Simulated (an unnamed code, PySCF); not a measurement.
## Diamond-structure Si: smallest direct gap on the k points sampled by level of theory

No measured value is used here.

```
level (code)                    value (eV)  cell (Å³/atom)
-----------------------------  -----------  --------------
LDA (unnamed code)                          2.53           20.01
BLYP (unnamed code)                         2.69           20.01
PBE (unnamed code)                          2.56           20.01
PBE-D3(BJ) (unnamed code)                   2.56           19.92
PBEsol-D3(BJ) (unnamed code)                2.53           19.63
r²SCAN+rVV10 (unnamed code)                    …           20.07
B3LYP (VWN-RPA form) (unnamed code)         3.83           20.01
Hartree–Fock (unnamed code)                    …           20.01
evGW@PBE (PySCF)                         …           20.01
G0W0@Hartree–Fock (PySCF)                …           20.01
G0W0@PBE0 (PySCF)              3.72 ± 0.02           20.01
QSGW@PBE (PySCF)               3.59 ± 0.04           20.01
```

**Question.** Fill in the missing entries.

**Answer.** 
- r²SCAN+rVV10 (unnamed code), value (eV): 2.73
- Hartree–Fock (unnamed code), value (eV): 9.04
- evGW@PBE (PySCF), value (eV): 3.48 ± 0.05
- G0W0@Hartree–Fock (PySCF), value (eV): 5.01 ± 0.06

At these levels the smallest gap is indirect and lower: LDA 0.47, BLYP 0.79, PBE 0.57, PBE-D3(BJ) 0.56, PBEsol-D3(BJ) 0.43, r²SCAN+rVV10 0.73, B3LYP (VWN-RPA form) 1.77, Hartree–Fock 6.34, evGW@PBE 1.41, G0W0@Hartree–Fock 2.64, G0W0@PBE0 1.60, QSGW@PBE 1.46 eV. Computed values are for a static lattice.  A ± on a computed value is a rough bar: the spread of its extrapolation, a floor set from checks against published values, or a statistical error. Values are at the measured cell; PBE-D3(BJ) at the level's own equilibrium cell; PBEsol-D3(BJ) at the level's own equilibrium cell; r²SCAN+rVV10 at the level's own equilibrium cell. Cutoffs and k meshes differ between the levels. The unnamed code's density-functional and Hartree–Fock values are scalar-relativistic unless marked +SOC, with PAW data made under PBE.
